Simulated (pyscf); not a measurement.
## Routes from `[O]=[Zr]([OH])[OH]` + `[H][H]`

The steps listed break at most two bonds and form at most two. Each was searched with GFN2-xTB (tblite) first. Structures and frequencies: ωB97X-D3(BJ)/def2-SVP in PySCF. Energies: ωB97M-D3(BJ)/def2-TZVP, kJ/mol, from the separated reactants, singlet surface; ΔG‡ with ideal gas, 1 atm, RRHO with modes under 100 cm⁻¹ raised to 100, one conformer, R ln 2 for chiral ones without a mode under 150 cm⁻¹.

| products | type | ΔE‡ | ΔE | ΔG‡ 298 K | ΔG‡ 900 K | ν‡ (cm⁻¹) |
|---|---|---|---|---|---|---|
| HO–ZrH(OH)–OH | addition across a multiple bond or ene-type step | 2.7 | -150.3 | 41.7 | 118.2 | 1066i |
| O=ZrH–OH + H₂O | concerted two-bond exchange | 48.4 | +150.8 | – | – | 1116i |

A dash marks a saddle under its separated products, where this table gives no free-energy barrier. Row 1: On the reactant side the descent ends in an adduct with a H–Zr contact, 35.1 kJ/mol under the separated species and 34.2 kJ/mol under the saddle at ωB97X-D3(BJ)/def2-TZVP. Row 2: On the reactant side the descent ends in an adduct with a H–Zr contact, 35.2 kJ/mol under the separated species and 80.2 kJ/mol under the saddle at ωB97X-D3(BJ)/def2-TZVP. On the product side the descent ends in an adduct with a O–Zr contact, 138.3 kJ/mol under the separated species and 25.2 kJ/mol under the saddle at ωB97X-D3(BJ)/def2-TZVP. 

Plain bond fissions and candidates not yet searched are not listed, and one of them may be faster. Each barrier is that of the saddle found; lower ones may exist. Elements past Kr carry the def2 core potentials, without spin-orbit coupling.
